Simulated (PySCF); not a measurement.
Homolysis of methyl vinyl ketone, bond by bond

System: methyl vinyl ketone, `C=CC(C)=O` (C4H6O). Atom numbers as in the mapped SMILES `[CH2:1]=[CH:2][C:3]([CH3:4])=[O:5]`.

Level of theory: PBE0-D3(BJ)/pcseg-1 single points in PySCF, grid level 2; every species was optimised with PBE0-D3(BJ)/def2-SVP. Zero-point and thermal terms (298.15 K, 1 bar) come from unscaled GFN2-xTB harmonic frequencies, with soft modes damped to free rotors in the entropy. These were taken at the GFN2-xTB minima.

```jsonl
{"bond": "C3–C4", "r / Å": "1.507", "radicals": "C=C[C]=O + CH3•", "BDE(298 K) / eV": "3.58", "BDFE / eV": "3.06", "D₀ / eV": "3.51", "Dₑ / eV": "3.81"}
{"bond": "C4–H", "r / Å": "1.102", "radicals": "[CH2]C(=O)C=C + H•", "BDE(298 K) / eV": "3.96", "BDFE / eV": "3.60", "D₀ / eV": "3.90", "Dₑ / eV": "4.29"}
{"bond": "C2–C3", "r / Å": "1.495", "radicals": "[CH]=C + C[C]=O", "BDE(298 K) / eV": "4.12", "BDFE / eV": "3.54", "D₀ / eV": "4.06", "Dₑ / eV": "4.33"}
{"bond": "C2–H", "r / Å": "1.095", "radicals": "C=[C]C(C)=O + H•", "BDE(298 K) / eV": "4.49", "BDFE / eV": "4.08", "D₀ / eV": "4.41", "Dₑ / eV": "4.80"}
{"bond": "C1–H", "r / Å": "1.094", "radicals": "[CH]=CC(C)=O + H•", "BDE(298 K) / eV": "4.77", "BDFE / eV": "4.39", "D₀ / eV": "4.70", "Dₑ / eV": "5.09"}
```

Homolysis to relaxed radicals in the gas phase; the table need not hold every single bond outside rings.

Weakest of these: C3–C4 (3.58 eV); strongest: C1–H (4.77 eV).

Note: pcseg-1 is a small basis, whose errors can reach tens of kJ/mol; the order of C4–H and C2–C3 is undecided: the gaps lie inside the method's error (some 20 kJ/mol, one structure a species); radicals beside a multiple bond are drawn in one resonance form, and their spin spreads.

Hardware: 1 thread of Arm Neoverse N1, shared with other jobs. Command: `OMP_NUM_THREADS=1 python redox_run.py task.json out`. The single points of this level: 32 s.
